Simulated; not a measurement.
Isolated molecules relaxed with PBE0-D4/def2-TZVP; ΔE leaves out vibrations. CBS: MP2 limit from def2 TZ/QZ plus the TZ coupled-cluster correction, frozen cores. This one scheme is used for every species, atoms too. Functionals use def2-TZVPP. No spin–orbit coupling; open shells (•) take unrestricted orbitals. Spin–orbit coupling would lower the free atoms: a little for Cl.

`CC(F)F` + Cl• → `[CH2]C(F)F`• + HCl  (hydrogen abstraction from a C–H bond)

```csv
level,ΔE (kJ/mol),difference from CCSD(T)/CBS
ωB97X-V,26.1,2.5
ωB97M-V,22.5,-1.1
PBE,11.0,-12.6
revPBE,11.5,-12.1
LC-ωPBE,21.8,-1.8
RPA@PBE/def2-TZVPP,51.0,27.4
HF/def2-SVP,48.8,25.2
MP2/def2-SVP,46.6,23.0
CCSD/def2-SVP,47.4,23.8
SCS-MP2/def2-TZVPP,32.8,9.2
CCSD(T)/CBS,23.6,0
```

Largest T1 diagnostic among the species: 0.012.

In def2-TZVPP, CCSD(T) changes the Hartree–Fock value by −10.2 kJ/mol (the triples alone add −1.9 kJ/mol) and MP2 changes it by −13.7 kJ/mol. At CCSD(T), def2-SVP lies +23.6 kJ/mol from the extrapolated value and def2-TZVPP +5.2 kJ/mol. From PBE to PBE0 (25 % exact exchange), in def2-TZVPP and without D4, ΔE moves by +5.6 kJ/mol.

CCSD(T)/CBS has its own doubt, a few kJ/mol and more with outer-core shells, so smaller differences from it don't rank the levels.

Wall times of runs on species here (2 to 8 atoms): PBE0-D4/def2-TZVPP single point (3 runs), 0.2 to 2.9 s each; PBE0-D4/def2-TZVP vibrational analysis (3 runs), 1.5 to 87 s each. They ran on 2 threads of AMD EPYC 7R13 (where recorded). Some hosts were shared, and the program was a development build.
